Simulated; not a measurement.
Molecule: CH₆ClSi₂, charge 0, multiplicity 2. It need not be the lowest isomer of its formula. 
Structure (B3LYP-D3(BJ)/def2-TZVP minimum search):
```xyz
10

C      2.4047    -0.5004     0.1215
Si     1.0861     0.4033     1.1176
Si    -1.0839    -0.1497     0.4686
Cl    -1.1882     0.1248    -1.5938
H      3.3991    -0.1131     0.3480
H      2.2217    -0.3808    -0.9468
H      2.3959    -1.5689     0.3534
H      1.2842     0.2197     2.5828
H     -2.0904     0.7323     1.0996
H     -1.4705    -1.5598     0.7217
```
Charge 0, spin multiplicity 2.


Quantity: enthalpy of formation at 298 K (from the atomisation energy, B3LYP-D3(BJ)/def2-TZVP harmonic zero-point and thermal terms from the program, and the atoms' enthalpies of formation in the G2/97 table, which holds older values for B and Si; no spin-orbit terms, and no core term in the frozen-core levels), in kJ/mol. Correlated levels leave the core frozen unless marked. UHF or UKS for open shells. Spin-orbit coupling is left out. Non-relativistic. The coupled-cluster limit lacks core correlation, which all-electron functionals hold. CBS(X,Y): correlation extrapolated as X^-3; Hartree-Fock from the larger set. The bracket is a focal-point correction in the basis named.

```json
[
 {"level": "HF/6-31G", "program": "unnamed code", "enthalpy of formation at 298 K (kJ/mol)": "1056.4", "minus last row": "1073.5"},
 {"level": "HF/aug-cc-pV(D+d)Z", "program": "unnamed code", "enthalpy of formation at 298 K (kJ/mol)": "777.7", "minus last row": "794.8"},
 {"level": "HF/cc-pV(D+d)Z", "program": "unnamed code", "enthalpy of formation at 298 K (kJ/mol)": "783.3", "minus last row": "800.4"},
 {"level": "HF/cc-pV(Q+d)Z", "program": "unnamed code", "enthalpy of formation at 298 K (kJ/mol)": "727.6", "minus last row": "744.7"},
 {"level": "SVWN5/def2-TZVPD", "program": "unnamed code", "enthalpy of formation at 298 K (kJ/mol)": "-374.4", "minus last row": "-357.3"},
 {"level": "PBE-D3(BJ)/def2-TZVPD", "program": "unnamed code + dftd3", "enthalpy of formation at 298 K (kJ/mol)": "-24.1", "minus last row": "-7.0"},
 {"level": "PBE0/STO-3G", "program": "unnamed code", "enthalpy of formation at 298 K (kJ/mol)": "-936.3", "minus last row": "-919.2"},
 {"level": "r2SCAN0/def2-TZVPD", "program": "unnamed code", "enthalpy of formation at 298 K (kJ/mol)": "-1.4", "minus last row": "15.7"},
 {"level": "HSE06-D3(BJ)/def2-TZVPD", "program": "unnamed code + dftd3", "enthalpy of formation at 298 K (kJ/mol)": "-11.0", "minus last row": "6.1"},
 {"level": "HSE06-D4/def2-TZVPD", "program": "unnamed code + dftd4", "enthalpy of formation at 298 K (kJ/mol)": "-11.5", "minus last row": "5.6"},
 {"level": "HSE06/def2-TZVPD", "program": "unnamed code", "enthalpy of formation at 298 K (kJ/mol)": "8.4", "minus last row": "25.5"},
 {"level": "B2GP-PLYP-D3(BJ)/def2-TZVPD", "program": "unnamed code + dftd3", "enthalpy of formation at 298 K (kJ/mol)": "27.6", "minus last row": "44.7"},
 {"level": "B2PLYP-D4/def2-TZVPD", "program": "unnamed code + dftd4", "enthalpy of formation at 298 K (kJ/mol)": "33.8", "minus last row": "50.9"},
 {"level": "MP2/STO-3G", "program": "unnamed code", "enthalpy of formation at 298 K (kJ/mol)": "-362.9", "minus last row": "-345.8"},
 {"level": "SCS-MP2/aug-cc-pV(T+d)Z", "program": "unnamed code", "enthalpy of formation at 298 K (kJ/mol)": "42.4", "minus last row": "59.5"},
 {"level": "CCSD/aug-cc-pV(Q+d)Z", "program": "unnamed code", "enthalpy of formation at 298 K (kJ/mol)": "50.3", "minus last row": "67.4"},
 {"level": "CCSD/CBS(cc-pV(T+d)Z,cc-pV(Q+d)Z)", "program": "unnamed code", "enthalpy of formation at 298 K (kJ/mol)": "22.7", "minus last row": "39.8"},
 {"level": "CCSD(T)/cc-pV(D+d)Z", "program": "unnamed code", "enthalpy of formation at 298 K (kJ/mol)": "250.4", "minus last row": "267.5"},
 {"level": "CCSD(T)/cc-pVTZ", "program": "unnamed code", "enthalpy of formation at 298 K (kJ/mol)": "89.6", "minus last row": "106.7"},
 {"level": "RI-MP2/CBS(cc-pV(T+d)Z,cc-pV(Q+d)Z)+[CCSD(T)-MP2]/cc-pV(Q+d)Z", "program": "unnamed code", "enthalpy of formation at 298 K (kJ/mol)": "-15.5", "minus last row": "1.6"},
 {"level": "CCSD(T)/CBS(aug-cc-pV(T+d)Z,aug-cc-pV(Q+d)Z)", "program": "unnamed code", "enthalpy of formation at 298 K (kJ/mol)": "-17.1", "minus last row": "0.0"}
]
```
